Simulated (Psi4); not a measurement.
**One shape, several levels: MgH2 (SMILES [H][Mg][H])**

Aim: a comparison of 5 runs (HF/STO-3G, HF/3-21G, PBE0/def2-SVP, BCCD(T)/jun-cc-pV(D+d)Z, A-CCSD(T)/6-311+G**) of MgH2. 

Program for the calculation: Psi4 1.11.

4 further runs of the same task are left out: 1 that didn't finish, 3 set aside as unsound or not needed.

### 1 The molecule

MgH2 has 3 atoms, charge 0, and is taken as a singlet. As SMILES, `[H][Mg][H]`. Geometry: a GFN2-xTB relaxation, a rough one for these elements and not checked as a minimum.

Bond lengths: Mg1–H2 1.630 Å, Mg1–H3 1.633 Å. Angles: H2–Mg1–H3 179.9°.

### 2 Energy and forces at HF/STO-3G (run 1)

Input file job.py:

```python
import psi4

psi4.set_memory('1600 MB')
psi4.set_num_threads(1)
psi4.set_output_file('h2mg.out', False)

m = psi4.geometry("""
0 1
Mg     0.000850     0.000480     0.000960
H     -0.017730    -0.021700     1.630720
H      0.016880     0.021220    -1.631680
units angstrom
symmetry c1
""")

psi4.set_options({
    'puream': True,
    'e_convergence': 1e-09,
    'd_convergence': 1e-08,
    'scf_type': 'pk',
})

result, w = psi4.gradient("scf/STO-3G", return_wfn=True)
print('gradient / Eh bohr^-1')
print(result.np.round(6))
print(f'energy = {w.energy():.10f} Eh')
for k, v in sorted(psi4.core.scalar_variables().items()):
    print(f'{k:45s} {v:18.10f}')
```

On the command line:

```
$ python job.py
```

h2mg.out:

```text
[...]
  Running in c1 symmetry.
[...]
  Nuclear repulsion =    7.946907075330554
[...]
  Multiplicity = 1
[...]
  Nalpha       = 7
  Nbeta        = 7
[...]
    Number of basis functions: 11
[...]
   @RHF iter   1:  -198.18085682444081   -1.20127e+00   1.66330e-02 ADIIS/DIIS
[...]
   @RHF iter   8:  -198.21323162974787    5.68434e-14   5.55376e-10 DIIS
[...]
  @RHF Final Energy:  -198.21323162974787
   => Energetics <=
    Nuclear Repulsion Energy =              7.9469070753305537
    One-Electron Energy =                -294.5040384854536910
    Two-Electron Energy =                  88.3438997803752386
    Total Energy =                       -198.2132316297478951
[...]
 Multipole Moments:
 ------------------------------------------------------------------------------------
     Multipole            Electronic (a.u.)      Nuclear  (a.u.)        Total (a.u.)
 ------------------------------------------------------------------------------------
 L = 1.  Multiply by 2.5417464519 to convert [e a0] to [Debye]
 Dipole X            :         -0.0055409            0.0025309           -0.0030100
 Dipole Y            :          0.0051706           -0.0024891            0.0026815
 Dipole Z            :         -0.0000000           -0.0000000           -0.0000000
 Magnitude           :                                                    0.0040312
[...]
  -Total Gradient:
     Atom            X                  Y                   Z
    ------   -----------------  -----------------  -----------------
       1       -0.000112608946     0.000926399946    -0.000000000000
       2        0.000603741442     0.034331711735    -0.000000000000
       3       -0.000491132495    -0.035258111681     0.000000000000
[...]
```

Standard output:

```text
gradient / Eh bohr^-1
[[-0.000113  0.000926 -0.      ]
 [ 0.000604  0.034332 -0.      ]
 [-0.000491 -0.035258  0.      ]]
energy = -198.2132316297 Eh
CURRENT ENERGY                                   -198.2132316297
CURRENT REFERENCE ENERGY                         -198.2132316297
DD SOLVATION ENERGY                                 0.0000000000
HF KINETIC ENERGY                                 195.0684514967
HF POTENTIAL ENERGY                              -393.2816831265
HF TOTAL ENERGY                                  -198.2132316297
HF VIRIAL RATIO                                     2.0161214185
NUCLEAR REPULSION ENERGY                            7.9469070753
ONE-ELECTRON ENERGY                              -294.5040384855
PCM POLARIZATION ENERGY                             0.0000000000
PE ENERGY                                           0.0000000000
SCF ITERATION ENERGY                             -198.2132316297
SCF ITERATIONS                                      8.0000000000
SCF TOTAL ENERGY                                 -198.2132316297
TWO-ELECTRON ENERGY                                88.3438997804
```

Wall time 2.5 s (1 thread of Intel Xeon Platinum 8259CL at 2.50GHz (Skylake/Cascade Lake), shared host); peak memory 0.18 GiB.

### 3 The energy at HF/3-21G (run 2)

Input file h2mg.dat:

```
memory 1600 MB

molecule mol {
  0 1
  Mg     0.000850     0.000480     0.000960
  H     -0.017730    -0.021700     1.630720
  H      0.016880     0.021220    -1.631680
  units angstrom
  symmetry c1
  no_reorient
  no_com
}

set {
  basis 3-21G
  puream true
  e_convergence 1e-09
  d_convergence 1e-08
  scf_type pk
}

energy_value, wavefunction = energy("scf", return_wfn=True)
oeprop(wavefunction, "LOWDIN_CHARGES", "DIPOLE", "MAYER_INDICES")
```

On the command line:

```
$ psi4 -n 1 h2mg.dat h2mg.out
```

h2mg.out:

```text
[...]
  Running in c1 symmetry.
[...]
  Nuclear repulsion =    7.946907075330553
[...]
  Multiplicity = 1
[...]
  Nalpha       = 7
  Nbeta        = 7
[...]
    Number of basis functions: 17
[...]
   @RHF iter   1:  -199.57060989931188   -5.37365e-01   4.58203e-03 ADIIS/DIIS
[...]
   @RHF iter   7:  -199.57773413731027   -1.70530e-13   3.41448e-09 DIIS
[...]
    Orbital Energies [Eh]
    ---------------------
    Doubly Occupied:
       1A    -48.650420     2A     -3.731505     3A     -2.241129
       4A     -2.241129     5A     -2.240980     6A     -0.429340
       7A     -0.376111
[...]
  @RHF Final Energy:  -199.57773413731027
   => Energetics <=
    Nuclear Repulsion Energy =              7.9469070753305528
    One-Electron Energy =                -295.2280579648170260
    Two-Electron Energy =                  87.7034167521761816
    Total Energy =                       -199.5777341373103013
[...]
 Multipole Moments:
 ------------------------------------------------------------------------------------
     Multipole            Electronic (a.u.)      Nuclear  (a.u.)        Total (a.u.)
 ------------------------------------------------------------------------------------
 L = 1.  Multiply by 2.5417464519 to convert [e a0] to [Debye]
 Dipole X            :         -0.0152812            0.0176689            0.0023878
 Dipole Y            :         -0.0086257            0.0099778            0.0013520
 Dipole Z            :         -0.0177697            0.0199555            0.0021858
 Magnitude           :                                                    0.0035082
[...]
```

It took 2 s on 1 thread of Intel Xeon Platinum 8259CL at 2.50GHz (Skylake/Cascade Lake), shared host; peak memory 0.18 GiB.

Runs 3 to 4 aren't shown in full; the table further down has their settings and results.

### 4 The energy at A-CCSD(T)/6-311+G(d,p) (Cholesky decomposition, Cholesky for correlation) (run 5)

Input file h2mg.xyz:

```xyz
3
H2Mg
Mg     0.000850     0.000480     0.000960
H     -0.017730    -0.021700     1.630720
H      0.016880     0.021220    -1.631680
```

Input file calc.py:

```python
import psi4

psi4.set_memory('1600 MB')
psi4.set_num_threads(1)
psi4.set_output_file('output.dat', False)

with open('h2mg.xyz') as f:
    atoms = ''.join(f.readlines()[2:])
geom = psi4.geometry('0 1\n' + atoms + 'symmetry c1')

psi4.set_options({
    'basis': '6-311+G**',
    'reference': 'rhf',
    'freeze_core': True,
    'cc_type': 'cd',
    'scf_type': 'cd',
})

energy_value = psi4.energy('a-ccsd(t)', molecule=geom)
print('E =', round(energy_value, 9))
```

On the command line:

```
$ python calc.py
```

output.dat:

```text
[...]
  Running in c1 symmetry.
[...]
  Nuclear repulsion =    7.946907075330554
[...]
  Multiplicity = 1
[...]
  Nalpha       = 7
  Nbeta        = 7
[...]
    Number of basis functions: 42
[...]
   @RHF iter   1:  -200.71797330153967   -5.37744e-01   4.98283e-03 ADIIS/DIIS
[...]
   @RHF iter   8:  -200.72788884752418   -8.81073e-13   1.53874e-09 DIIS
[...]
    Orbital Energies [Eh]
    ---------------------
    Doubly Occupied:
       1A    -49.023426     2A     -3.759633     3A     -2.280336
       4A     -2.280335     5A     -2.279747     6A     -0.430185
       7A     -0.375054
[...]
  @RHF Final Energy:  -200.72788884752418
   => Energetics <=
    Nuclear Repulsion Energy =              7.9469070753305537
    One-Electron Energy =                -296.4921604021437815
    Two-Electron Energy =                  87.8173644792890258
    Total Energy =                       -200.7278888475241843
[...]
 Multipole Moments:
 ------------------------------------------------------------------------------------
     Multipole            Electronic (a.u.)      Nuclear  (a.u.)        Total (a.u.)
 ------------------------------------------------------------------------------------
 L = 1.  Multiply by 2.5417464519 to convert [e a0] to [Debye]
 Dipole X            :         -0.0055407            0.0025309           -0.0030098
 Dipole Y            :          0.0050475           -0.0024891            0.0025584
 Dipole Z            :          0.0000000           -0.0000000            0.0000000
 Magnitude           :                                                    0.0039502
[...]
	Warning: cc_lambda option is changed to TRUE
	For this residual convergence, default PCG convergence is:     1.00e-07
[...]
	CD-MP2 Total Energy (a.u.)         :  -200.77649812060125
[...]
	CD-CCSD Total Energy (a.u.)        :  -200.79225945575396
[...]
```

The script printed:

```text
E = -200.792596733
```

It took 3.3 s on 1 thread of Intel Xeon Platinum 8259CL at 2.50GHz (Skylake/Cascade Lake), shared host; peak memory 0.2 GiB.

### 5 Overview of the runs

```csv
run,level,task,integration grid,energy (Eh),dipole moment (D),HOMO energy (eV),LUMO energy (eV),wall time
1,HF/STO-3G,gradient,–,-198.213232,0.01,-6.86,12.48,2.5 s
2,HF/3-21G,energy,–,-199.577734,0.01,-10.23,1.41,2 s
3,PBE0/def2-SVP,gradient,99 radial × 590 angular,-201.048879,0.01,-7.26,-0.49,5.7 s
4,BCCD(T)/jun-cc-pV(D+d)Z,energy,–,-200.791963,–,-10.17,0.49,5.7 s
5,"A-CCSD(T)/6-311+G** (Cholesky decomposition, Cholesky for correlation)",energy,–,-200.792597,–,-10.21,0.60,3.3 s
```

### 6 Summary of results

```
                                          quantity          value
                               run 5: total energy  -200.79260 Eh
        run 5: HOMO energy (Hartree–Fock orbitals)      -10.21 eV
        run 5: LUMO energy (Hartree–Fock orbitals)        0.60 eV
      run 5: HOMO–LUMO gap (Hartree–Fock orbitals)       10.80 eV
run 5: correlation energy (5 core orbitals frozen)      -64.7 mEh
```

In words: Over runs 1, 2, 3 the HOMO–LUMO gap runs from 6.77 eV (PBE0/def2-SVP) to 19.34 eV (HF/STO-3G). The two ends differ in method and basis. In run 1 the basis is minimal, so the values are rough. All runs together took 19 s, the longest 5.7 s.
